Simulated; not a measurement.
# NClO: energies up the ladder, part 2 of 2

Aim: energies up the ladder, for NClO, with the cost of each level.

Gaussian bases. Earlier steps stand in the parts before.

### Step 8. Single point, wB97M-V/def2-TZVPP

The input, input.yaml:

```yaml
crystal:
  periodic: [false, false, false]
  atoms:
    - { symbol: O, position_ang: [-1.56259357, -0.20206945, -0.00569876] }
    - { symbol: "N", position_ang: [-0.75161119, 0.57992511, -0.00593799] }
    - { symbol: Cl, position_ang: [1.04922476, -0.15172565, 0.00518675] }
basis:
  gaussian: { orbitals: def2-TZVPP }
hamiltonian:
  xc: { name: wB97M-V }
```

Command:

```console
> dft run input.yaml --threads 2 --pin off --max-ram 5120MiB --backend cpu --events-out ev --progress --plain --runs-dir out
```

The program printed (excerpt; [...] marks lines left out):

```text
Warning: RAYON_NUM_THREADS=2 ignored (pool sized by the plan → 2); use --threads N
[...]
Functional definition: wB97M-V
[...]
  gx(w, u) = 1 - cx + cx01*u + cx10*w
  gss(w, u) = css00 + css04*u^4 + css10*w + css20*w^2 + css43*w^4*u^3
  gos(w, u) = cos00 + cos10*w + (cos20 + cos21*u)*w^2 + (cos60 + cos61*u)*w^6
[...]
      + integral(e_c_pw_mod_opposite_spin*gos(b97_w_opposite, b97_u_opposite)) + vv10(b, c)
616 factors; their error is unknown
96 factors; integrals over basis functions are off by at most 8.3e-5 eV
[...]
mean field -16057.47802818 eV, -590.1014333860 hartree, gradient 4.8e-5 eV, S^2 0.000000; 0 other end points of the search recorded, 0 dependent functions left out
reference -16057.47805313 eV, -590.1014343029 hartree; 16, 16 occupied and 88, 88 virtual orbitals, 616 factors
Total energy: -16057.47805313 eV, -590.1014343029 hartree
```

Run time: 5.9 s. Hardware: 2 threads of Intel Xeon at 2.50GHz (Skylake/Cascade Lake), shared host; peak memory 0.18 GiB.

### Step 9. Single point, B2PLYP/def2-TZVPP

Changes to input.yaml since step 8:

```diff
@@ -9,2 +9,2 @@
 hamiltonian:
-  xc: { name: wB97M-V }
+  xc: { name: B2PLYP }
```

Command:

```console
> dft run input.yaml --threads 2 --pin off --max-ram 5120MiB --backend cpu --events-out ev --progress --plain --runs-dir out
```

The program printed (excerpt; [...] marks lines left out):

```text
Warning: RAYON_NUM_THREADS=2 ignored (pool sized by the plan → 2); use --threads N
[...]
Functional definition: B2PLYP
[...]
655 factors; integrals over basis functions are off by at most 5.4e-4 eV
[...]
mean field -16047.47111610 eV, -589.7336861499 hartree, gradient 4.0e-6 eV, S^2 0.000000; 0 other end points of the search recorded, 0 dependent functions left out
7 core orbitals not correlated: weight in the atoms' cores, before any rotation towards them, 1.000 or more for the frozen orbitals, at most 0.000 for the correlated occupied ones
reference -16047.47123204 eV, -589.7336904109 hartree; 9, 9 occupied and 88, 88 virtual orbitals, 655 factors
second order -21.48117858 eV of doubles, -0.00000000 eV of singles
Total energy: -16053.27115026 eV, -589.9468334740 hartree
```

Wall time 4.8 s (2 threads of Intel Xeon at 2.50GHz (Skylake/Cascade Lake), shared host); peak memory 0.14 GiB.

### Step 10. Single point, LDA/def2-TZVPP

Changes to input.yaml since step 9:

```diff
@@ -9,2 +9,2 @@
 hamiltonian:
-  xc: { name: B2PLYP }
+  xc: lda
```

Command:

```console
> dft run input.yaml --threads 2 --pin off --max-ram 5120MiB --backend cpu --events-out ev --progress --plain --runs-dir out
```

The program printed:

```text
Warning: RAYON_NUM_THREADS=2 ignored (pool sized by the plan → 2); use --threads N
[... 1 set-up line as earlier in the session ...]
Functional definition: SPW92
  exchange = slater_x
  correlation = pw_c
600 factors; their error is unknown
mean field evaluation 1: about -15991.5932 eV, gradient 2.7e1 eV
mean field evaluation 2: about -15985.2900 eV, gradient 6.3e1 eV
mean field evaluation 4: about -15992.5074 eV, gradient 1.0e1 eV
mean field evaluation 8: about -15992.7425 eV, gradient 1.7e-1 eV
mean field evaluation 16: about -15992.7293 eV, gradient 9.8e-5 eV
mean field -15992.72928304 eV, -587.7219608905 hartree, gradient 1.1e-5 eV, S^2 0.000000; 0 other end points of the search recorded, 0 dependent functions left out
reference -15992.72930501 eV, -587.7219616980 hartree; 16, 16 occupied and 88, 88 virtual orbitals, 600 factors
Total energy: -15992.72930501 eV, -587.7219616980 hartree
```

Wall time 1.6 s (2 threads of Intel Xeon at 2.50GHz (Skylake/Cascade Lake), shared host); peak memory 0.1 GiB.

### Step 11. Single point, PBE0-D4/def2-SVP

Changes to input.yaml since step 10:

```diff
@@ -7,4 +7,5 @@
 basis:
-  gaussian: { orbitals: def2-TZVPP }
+  gaussian: { orbitals: def2-SVP }
 hamiltonian:
-  xc: lda
+  xc: pbe0
+  dispersion: d4
```

Command:

```console
> dft run input.yaml --threads 2 --pin off --max-ram 5120MiB --backend cpu --events-out ev --progress --plain --runs-dir out
```

The program printed:

```text
Warning: RAYON_NUM_THREADS=2 ignored (pool sized by the plan → 2); use --threads N
[... 2 set-up lines as earlier in the session ...]
  parameter a = 0.25
[... 2 set-up lines as earlier in the session ...]
  exchange = (1 - a)*pbe_x(kappa = kappa, mu = beta*pi^2/3) + a*exact_x
[... 1 set-up line as earlier in the session ...]
432 factors; integrals over basis functions are off by at most 1.0e-3 eV
mean field evaluation 1: about -16041.5117 eV, gradient 2.2e1 eV
mean field evaluation 2: about -16039.0027 eV, gradient 4.2e1 eV
mean field evaluation 4: about -16042.4529 eV, gradient 1.8e0 eV
mean field evaluation 8: about -16042.4617 eV, gradient 1.3e-2 eV
mean field evaluation 16: about -16042.4617 eV, gradient 2.6e-5 eV
mean field -16042.46173500 eV, -589.5495947903 hartree, gradient 2.6e-5 eV, S^2 0.000000; 0 other end points of the search recorded, 0 dependent functions left out
reference -16042.46174562 eV, -589.5495951802 hartree; 16, 16 occupied and 30, 30 virtual orbitals, 432 factors
Total energy: -16042.49552770 eV, -589.5508366490 hartree
```

It took 1.2 s on 2 threads of Intel Xeon at 2.50GHz (Skylake/Cascade Lake), shared host; peak memory 0.089 GiB.

### Step 12. Single point, PBE-D4/def2-SVP

Changes to input.yaml since step 11:

```diff
@@ -9,3 +9,3 @@
 hamiltonian:
-  xc: pbe0
+  xc: pbe
   dispersion: d4
```

Command:

```console
> dft run input.yaml --threads 2 --pin off --max-ram 5120MiB --backend cpu --events-out ev --progress --plain --runs-dir out
```

The program printed (excerpt; [...] marks lines left out):

```text
Warning: RAYON_NUM_THREADS=2 ignored (pool sized by the plan → 2); use --threads N
[... 6 set-up lines as earlier in the session ...]
510 factors; their error is unknown
mean field evaluation 1: about -16041.3378 eV, gradient 2.2e1 eV
mean field evaluation 2: about -16037.6826 eV, gradient 5.2e1 eV
mean field evaluation 4: about -16041.7291 eV, gradient 1.2e1 eV
mean field evaluation 8: about -16042.1762 eV, gradient 1.3e-1 eV
mean field evaluation 16: about -16042.1466 eV, gradient 1.7e-5 eV
mean field -16042.14664433 eV, -589.5380154216 hartree, gradient 1.7e-5 eV, S^2 0.000000; 0 other end points of the search recorded, 0 dependent functions left out
reference -16042.14665862 eV, -589.5380159467 hartree; 16, 16 occupied and 30, 30 virtual orbitals, 510 factors
Total energy: -16042.18776988 eV, -589.5395267577 hartree
```

It took 1.2 s on 2 threads of Intel Xeon at 2.50GHz (Skylake/Cascade Lake), shared host; peak memory 0.086 GiB.

### Step 13. Single point, CCSD(T)/def2-TZVPP

Changes to input.yaml since step 12:

```diff
@@ -7,5 +7,4 @@
 basis:
-  gaussian: { orbitals: def2-SVP }
-hamiltonian:
-  xc: pbe
-  dispersion: d4
+  gaussian: { orbitals: def2-TZVPP }
+correlation:
+  method: ccsd_t
```

Command:

```console
> dft run input.yaml --threads 2 --pin off --max-ram 5120MiB --backend cpu --events-out ev --progress --plain --runs-dir out
```

The program printed (excerpt; [...] marks lines left out):

```text
Warning: RAYON_NUM_THREADS=2 ignored (pool sized by the plan → 2); use --threads N
[...]
Functional definition: HF
[...]
655 factors; integrals over basis functions are off by at most 5.4e-4 eV
[...]
mean field -16021.16763846 eV, -588.7670511761 hartree, gradient 1.9e-6 eV, S^2 0.000000; 0 other end points of the search recorded, 0 dependent functions left out; unrestricted orbitals would lower it
7 core orbitals not correlated: weight in the atoms' cores, before any rotation towards them, 1.000 or more for the frozen orbitals, at most 0.000 for the correlated occupied ones
reference -16021.16763846 eV, -588.7670511761 hartree; 9, 9 occupied and 88, 88 virtual orbitals, 655 factors
second order -17.14971064 eV of doubles, -0.00000000 eV of singles
cycle   1  -16.63465306 eV  change    5.2e-1 eV  update   1.3e-1
[...]
cycle  13  -17.37114191 eV  change    4.9e-6 eV  update   5.9e-6
perturbative correction -0.95692535 eV, -0.0351663581 hartree
Total energy: -16039.49570573 eV, -589.4405952247 hartree
```

Run time: 7.9 s. Hardware: 2 threads of Intel Xeon at 2.50GHz (Skylake/Cascade Lake), shared host; peak memory 0.3 GiB.

### Step 14. Single point, CCSD(T)/def2-QZVPP

Changes to input.yaml since step 13:

```diff
@@ -7,3 +7,3 @@
 basis:
-  gaussian: { orbitals: def2-TZVPP }
+  gaussian: { orbitals: def2-QZVPP.json }
 correlation:
```

Command:

```console
> dft run input.yaml --threads 2 --pin off --max-ram 5120MiB --backend cpu --events-out ev --progress --plain --runs-dir out
```

The program printed (excerpt; [...] marks lines left out):

```text
Warning: RAYON_NUM_THREADS=2 ignored (pool sized by the plan → 2); use --threads N
[...]
[... 1 set-up line as earlier in the session ...]
[...]
1146 factors; integrals over basis functions are off by at most 8.6e-4 eV
[...]
mean field -16021.67274858 eV, -588.7856136305 hartree, gradient 1.9e-6 eV, S^2 0.000000; 0 other end points of the search recorded, 0 dependent functions left out; unrestricted orbitals would lower it
7 core orbitals not correlated: weight in the atoms' cores, before any rotation towards them, 1.000 or more for the frozen orbitals, at most 0.000 for the correlated occupied ones
reference -16021.67274858 eV, -588.7856136305 hartree; 9, 9 occupied and 168, 168 virtual orbitals, 1146 factors
second order -18.54661874 eV of doubles, -0.00000000 eV of singles
cycle   1  -17.84186631 eV  change    7.0e-1 eV  update   1.3e-1
[...]
cycle  13  -18.59990028 eV  change    8.6e-6 eV  update   7.0e-6
perturbative correction -1.07494322 eV, -0.0395034346 hartree
Total energy: -16041.34759208 eV, -589.5086507929 hartree
```

Wall time 42 s (2 threads of Intel Xeon at 2.50GHz (Skylake/Cascade Lake), shared host); peak memory 1.3 GiB.

### Step 15. Extrapolation to the basis-set limit

CCSD(T)/CBS estimate, frozen core: CCSD(T) correlation extrapolated, from def2-TZVPP and def2-QZVPP: mean field -16021.7423 eV, total -16042.4148 eV. The exponents are 7.88 (mean field) and 2.97 (correlation).

### Step 16. Geometries side by side

| level | O1–N2 (Å) | N2–Cl3 (Å) | rotational constants (MHz) | dipole (D) | highest frequency (cm⁻¹) | CPU time |
| --- | --- | --- | --- | --- | --- | --- |
| PBE0-D4/def2-TZVPP | 1.1266 | 1.9438 | 89970, 5877.2, 5516.8 | 1.79 | 1944 | 24 s |

Constants are for the commonest isotopes at the equilibrium geometry; times are CPU times of the relaxations.

### Step 17. Total energies

| level | energy (eV) | CPU time |
| --- | --- | --- |
| PBE-D4/def2-TZVPP | -16050.8762 | 2.1 s |
| r2SCAN-D4/def2-TZVPP | -16056.6886 | 4.5 s |
| B3LYP-D4/def2-TZVPP | -16059.5473 | 2.9 s |
| wB97M-V/def2-TZVPP | -16057.4781 | 7.3 s |
| B2PLYP/def2-TZVPP | -16053.2712 | 5.4 s |
| LDA/def2-TZVPP | -15992.7293 | 1.5 s |
| PBE0-D4/def2-SVP | -16042.4955 | 1.4 s |
| PBE-D4/def2-SVP | -16042.1878 | 1.2 s |
| CCSD(T)/def2-TZVPP | -16039.4957 | 11 s |
| CCSD(T)/def2-QZVPP | -16041.3476 | 67 s |
| CCSD(T)/CBS | -16042.4148 | - |

### Step 18. What came out

The summary covers parts 1 to 2.

```
                         quantity             value
      O1–N2 at PBE0-D4/def2-TZVPP           1.127 Å
     N2–Cl3 at PBE0-D4/def2-TZVPP           1.944 Å
frequencies at PBE0-D4/def2-TZVPP  352 to 1944 cm⁻¹
            energy at CCSD(T)/CBS     -16042.415 eV
```

In words: No mode is imaginary, so the geometry is a minimum. These totals serve in differences with atoms or fragments at the same level; alone they don't rank the methods. A T1 diagnostic of 0.021 (charge +0) lies over the usual mark for one of the runs, a hint of some multireference character there.
